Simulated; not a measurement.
Input for the program: R-PBE0/def2-TZVPPD on CHN (SMILES C#N) with ghost functions, monomers drawn apart or pushed together. Files ending in .json are basis or fitting sets from the Basis Set Exchange.

Input:
```yaml
crystal:
  periodic: [false, false, false]
  atoms:
    - {symbol: C, position_ang: [0.01336783, 0.52265623, 5.18738328]}
    - {symbol: N, position_ang: [0.32712028, 0.79382518, 6.25695016]}
    - {symbol: H, position_ang: [-0.27625634, 0.26725633, 4.18003198]}
basis:
  gaussian:
    orbitals: def2-TZVPPD.json
    ghost_atoms:
      - {symbol: C, position_ang: [0.07010140, 0.08514312, -0.29363521]}
      - {symbol: O, position_ang: [-0.82491142, -0.33684418, 0.73504302]}
      - {symbol: H, position_ang: [0.71436758, -0.73207132, -0.62933341]}
      - {symbol: H, position_ang: [0.69364046, 0.86771405, 0.13481247]}
      - {symbol: H, position_ang: [-0.47011255, 0.49826948, -1.14963247]}
      - {symbol: H, position_ang: [-1.39137244, -1.03840352, 0.39949525]}
hamiltonian:
  xc: {name: PBE0}
scf: {lower_state_search: off}
```

The head of its log:

```
WARN dft: RAYON_NUM_THREADS=1 ignored (pool sized by the plan → 1); use --threads N
Functional definition: PBE0
these checks for a lower state are left out or cut short: stability, starts, cluster_reference, orbital_swaps, neighbouring_geometries, increment
integrals: 0.10 GiB planned
958 factors; their error is unknown
mean field: 0.96 GiB planned
mean field evaluation 1: about -2536.7757 eV, gradient 4.0e1 eV
mean field evaluation 2: about -2530.9514 eV, gradient 6.4e1 eV
```

### Question
Predict the final total energy.

### Answer
-93.3459 hartree.
